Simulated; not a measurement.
Born–Oppenheimer molecular dynamics of ClH6NSi (9 atoms, charge 0, multiplicity 1). It starts at the highest image of a converged band. Of that band: Neighbouring images differ by up to 1.7 eV, so the band resolves the path poorly. A vibrational analysis at the climbing image gives one clearly imaginary mode, 1487i cm⁻¹: a first-order saddle point.

Computed with RKS B3LYP/def2-SVP.

* ensemble: NVE (velocity Verlet)
* time step: 0.5 fs
* steps asked: 200
* starting velocities drawn for: 100 K
* seed: 2382

Frames 1 fs apart, positions in Å, forces in eV/Å.

Velocities at 55 fs (Å/ps):

```
Si -3.44 -4.83 -0.36
N 1.11 11.42 2.28
H -18.02 -7.07 12.39
H 22.79 62.55 12.75
Cl 0.29 -2.31 3.56
H 35.25 -20.48 -102.08
H 49.88 0.21 -94.98
H -42.33 -26.12 16.99
H 22.71 48.09 8.41
```

```xyz
9
Properties=species:S:1:pos:R:3:forces:R:3 time_fs=55 energy_less_start_eV=-1.889 T=2188
Si -0.610 0.629 -0.059 0.76 -0.54 2.09
N 0.318 -0.587 0.848 -1.05 0.40 -2.01
H -1.039 -0.001 -1.314 0.01 -0.06 -0.26
H -1.796 1.094 0.779 0.56 -0.03 -0.45
Cl 0.665 2.251 -0.484 -0.38 0.01 -0.11
H 2.094 -1.258 -5.152 0.46 0.98 -0.30
H 2.418 -0.562 -5.366 -0.46 -0.98 0.30
H 0.790 -1.204 0.184 0.14 -0.09 0.50
H 0.628 -0.710 1.797 -0.03 0.32 0.24
9
Properties=species:S:1:pos:R:3:forces:R:3 time_fs=56 energy_less_start_eV=-1.893 T=2192
Si -0.614 0.624 -0.059 0.77 -0.11 2.18
N 0.319 -0.576 0.850 -1.06 0.38 -1.31
H -1.057 -0.009 -1.303 -0.03 -0.11 -0.31
H -1.771 1.156 0.790 0.55 -0.21 -0.51
Cl 0.665 2.248 -0.480 -0.35 -0.02 -0.18
H 2.131 -1.273 -5.256 0.58 1.23 -0.36
H 2.465 -0.567 -5.459 -0.58 -1.23 0.36
H 0.749 -1.230 0.203 0.27 -0.24 0.36
H 0.651 -0.660 1.806 -0.15 0.32 -0.23
9
Properties=species:S:1:pos:R:3:forces:R:3 time_fs=57 energy_less_start_eV=-1.919 T=2220
Si -0.617 0.619 -0.058 0.79 0.28 2.12
N 0.319 -0.564 0.850 -0.93 0.29 -0.70
H -1.075 -0.017 -1.295 -0.05 -0.13 -0.29
H -1.740 1.216 0.795 0.48 -0.38 -0.53
Cl 0.666 2.246 -0.477 -0.32 -0.04 -0.24
H 2.174 -1.277 -5.363 0.41 0.85 -0.23
H 2.507 -0.584 -5.549 -0.41 -0.85 0.23
H 0.710 -1.259 0.226 0.32 -0.30 0.31
H 0.672 -0.608 1.813 -0.28 0.27 -0.67
9
Properties=species:S:1:pos:R:3:forces:R:3 time_fs=58 energy_less_start_eV=-1.937 T=2240
Si -0.620 0.615 -0.057 0.81 0.60 1.91
N 0.318 -0.552 0.851 -0.75 0.08 -0.38
H -1.094 -0.027 -1.289 -0.04 -0.10 -0.21
H -1.705 1.273 0.796 0.35 -0.51 -0.50
Cl 0.666 2.244 -0.473 -0.28 -0.06 -0.30
H 2.221 -1.273 -5.472 -0.04 -0.09 0.02
H 2.546 -0.608 -5.637 0.04 0.09 -0.02
H 0.674 -1.291 0.252 0.26 -0.19 0.40
H 0.690 -0.552 1.814 -0.36 0.18 -0.92
9
Properties=species:S:1:pos:R:3:forces:R:3 time_fs=59 energy_less_start_eV=-1.916 T=2217
Si -0.622 0.610 -0.054 0.82 0.86 1.58
N 0.317 -0.540 0.850 -0.58 -0.28 -0.37
H -1.113 -0.037 -1.286 -0.02 -0.05 -0.08
H -1.666 1.324 0.792 0.18 -0.60 -0.43
Cl 0.666 2.241 -0.470 -0.23 -0.07 -0.36
H 2.268 -1.270 -5.581 -0.57 -1.16 0.26
H 2.584 -0.631 -5.725 0.57 1.16 -0.26
H 0.640 -1.325 0.281 0.16 0.07 0.55
H 0.705 -0.495 1.806 -0.33 0.08 -0.89
9
Properties=species:S:1:pos:R:3:forces:R:3 time_fs=60 energy_less_start_eV=-1.898 T=2198
Si -0.624 0.606 -0.052 0.82 1.05 1.17
N 0.315 -0.528 0.850 -0.49 -0.70 -0.57
H -1.133 -0.049 -1.283 0.02 0.01 0.07
H -1.626 1.370 0.784 -0.04 -0.65 -0.31
Cl 0.666 2.239 -0.467 -0.16 -0.08 -0.42
H 2.309 -1.278 -5.688 -0.71 -1.40 0.28
H 2.628 -0.644 -5.816 0.71 1.40 -0.28
H 0.609 -1.357 0.316 0.07 0.37 0.68
H 0.717 -0.438 1.789 -0.21 0.00 -0.62
9
Properties=species:S:1:pos:R:3:forces:R:3 time_fs=61 energy_less_start_eV=-1.901 T=2199
Si -0.626 0.602 -0.049 0.80 1.19 0.71
N 0.313 -0.516 0.849 -0.48 -1.10 -0.79
H -1.152 -0.059 -1.280 0.06 0.08 0.21
H -1.586 1.410 0.772 -0.28 -0.65 -0.17
Cl 0.665 2.236 -0.463 -0.09 -0.08 -0.48
H 2.344 -1.298 -5.792 -0.28 -0.55 0.10
H 2.679 -0.644 -5.909 0.28 0.55 -0.10
H 0.577 -1.387 0.357 0.01 0.60 0.73
H 0.727 -0.380 1.767 -0.01 -0.04 -0.21
9
Properties=species:S:1:pos:R:3:forces:R:3 time_fs=62 energy_less_start_eV=-1.865 T=2160
Si -0.628 0.598 -0.045 0.75 1.30 0.25
N 0.311 -0.506 0.848 -0.50 -1.38 -0.85
H -1.170 -0.070 -1.274 0.10 0.14 0.31
H -1.549 1.444 0.760 -0.51 -0.62 -0.01
Cl 0.665 2.234 -0.460 -0.02 -0.08 -0.53
H 2.376 -1.323 -5.895 0.28 0.54 -0.09
H 2.732 -0.639 -6.003 -0.28 -0.54 0.09
H 0.546 -1.410 0.406 0.01 0.68 0.67
H 0.737 -0.323 1.743 0.18 -0.04 0.16
9
Properties=species:S:1:pos:R:3:forces:R:3 time_fs=63 energy_less_start_eV=-1.801 T=2091
Si -0.629 0.595 -0.042 0.67 1.40 -0.18
N 0.309 -0.496 0.846 -0.43 -1.45 -0.59
H -1.188 -0.079 -1.266 0.12 0.17 0.37
H -1.517 1.471 0.747 -0.73 -0.57 0.14
Cl 0.665 2.232 -0.458 0.06 -0.08 -0.57
H 2.410 -1.344 -5.999 0.61 1.16 -0.16
H 2.782 -0.638 -6.096 -0.61 -1.16 0.16
H 0.515 -1.427 0.460 0.04 0.58 0.52
H 0.748 -0.266 1.720 0.28 -0.06 0.30
9
Properties=species:S:1:pos:R:3:forces:R:3 time_fs=64 energy_less_start_eV=-1.761 T=2046
Si -0.630 0.592 -0.039 0.54 1.52 -0.52
N 0.306 -0.487 0.844 -0.20 -1.30 -0.02
H -1.205 -0.086 -1.254 0.12 0.19 0.37
H -1.491 1.494 0.735 -0.90 -0.51 0.27
Cl 0.665 2.229 -0.455 0.12 -0.08 -0.61
H 2.451 -1.354 -6.104 0.62 1.16 -0.14
H 2.827 -0.649 -6.188 -0.62 -1.16 0.14
H 0.484 -1.439 0.520 0.09 0.33 0.35
H 0.762 -0.209 1.700 0.23 -0.15 0.17
9
Properties=species:S:1:pos:R:3:forces:R:3 time_fs=65 energy_less_start_eV=-1.744 T=2027
Si -0.631 0.590 -0.036 0.37 1.67 -0.77
N 0.303 -0.480 0.842 0.15 -1.02 0.67
H -1.220 -0.092 -1.239 0.10 0.18 0.32
H -1.475 1.511 0.726 -1.00 -0.48 0.34
Cl 0.665 2.227 -0.452 0.18 -0.08 -0.63
H 2.497 -1.353 -6.211 0.29 0.54 -0.05
H 2.866 -0.670 -6.278 -0.29 -0.54 0.05
H 0.455 -1.448 0.583 0.12 0.06 0.20
H 0.778 -0.154 1.681 0.07 -0.32 -0.13
9
Properties=species:S:1:pos:R:3:forces:R:3 time_fs=66 energy_less_start_eV=-1.706 T=1985
Si -0.632 0.588 -0.033 0.16 1.86 -0.90
N 0.300 -0.472 0.840 0.57 -0.83 1.26
H -1.234 -0.096 -1.220 0.07 0.15 0.21
H -1.467 1.524 0.721 -1.03 -0.48 0.36
Cl 0.665 2.224 -0.450 0.22 -0.09 -0.64
H 2.546 -1.347 -6.318 -0.30 -0.54 0.04
H 2.902 -0.696 -6.368 0.30 0.54 -0.04
H 0.426 -1.456 0.648 0.11 -0.09 0.12
H 0.795 -0.103 1.661 -0.11 -0.52 -0.41
```

Of the whole run (100 fs, mean temperature of the second half 2028 K): The conserved energy stayed within 0.15 meV per atom of its start (net change -0.073 meV per atom), so the integration is sound. The kinetic energy rose, since the run started high on the potential surface and went downhill. It ends in pieces (ClH4NSi + H2), so much of that is their flight and rotation, not heat. A run of 0.1 ps of so small a system gives no equilibrium averages. The orbitals stay closed-shell, which can raise the energy where a bond breaks towards radicals; this wasn't checked here.

The run took 6.6 min on 2 threads of Intel(R) Xeon(R) Platinum 8259CL CPU @ 2.50GHz (Skylake/Cascade Lake), on a shared host, peak memory 0.2 GiB.
